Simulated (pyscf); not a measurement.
5 gas-phase steps of one pattern: 1,1-elimination on the singlet surface, H–Si/Ge/Sn, Si/Ge/Sn–Si/Ge/Sn broken and H–Si/Ge/Sn formed. PySCF, gas phase, ωB97X-D3(BJ)/def2-SVP geometries. Electronic energies in eV, between the relaxed ends of the descent from the saddle (adducts or complexes of the species named), with the reactant end as zero; ΔE‡ and ΔE at ωB97X-D3(BJ)/def2-TZVP. Rows were drawn at random from the steps of this pattern with a verified saddle, stable references and a bound adduct at one end at least.

```json
[
 {"row": "1", "step": "H₃Si–GeH₂–SiH₃ → SiH₄ + H₃Si–GeH: [singlet]", "ΔE": "+1.62", "ΔE‡": "1.70"},
 {"row": "2", "step": "H₃Si–GeH₃ → SiH₄ + GeH₂ [singlet]", "ΔE": "+1.65", "ΔE‡": "1.81"},
 {"row": "3", "step": "Cl–SiH(Cl)–GeH₃ → GeH₂ [singlet] + Cl–SiH₂–Cl", "ΔE": "+1.71", "ΔE‡": "1.78"},
 {"row": "4", "step": "H₃Ge–GeH₃ -> GeH₄ + GeH₂ [singlet]", "ΔE": "+1.82", "ΔE‡": "2.01"},
 {"row": "5", "step": "F–GeH₂–GeH₃ → GeH₂ [singlet] + F–GeH₃", "ΔE": "+1.87", "ΔE‡": "?"}
]
```

### Question
Fit ΔE‡ = a + b·ΔE to the other rows and predict row 5.

### Answer
Over the 4 complete rows the means are +1.70 (ΔE) and 1.82 (ΔE‡); least squares gives b = 1.39 and a = -0.54 eV, with residuals of 0.04 eV (root mean square; largest 0.06, row 3). For row 5: -0.54 + 1.39 × (+1.87) = 2.06 eV, an extrapolation. The computed barrier is 1.94 eV, 0.12 under the line. The line follows the four fitted barriers closely, yet its miss on row 5 is larger than any residual of the fit: four rows over a narrow range of ΔE fix the slope poorly. Each barrier is that of the saddle found. Elements up to Kr have no core potential and no relativistic terms here.
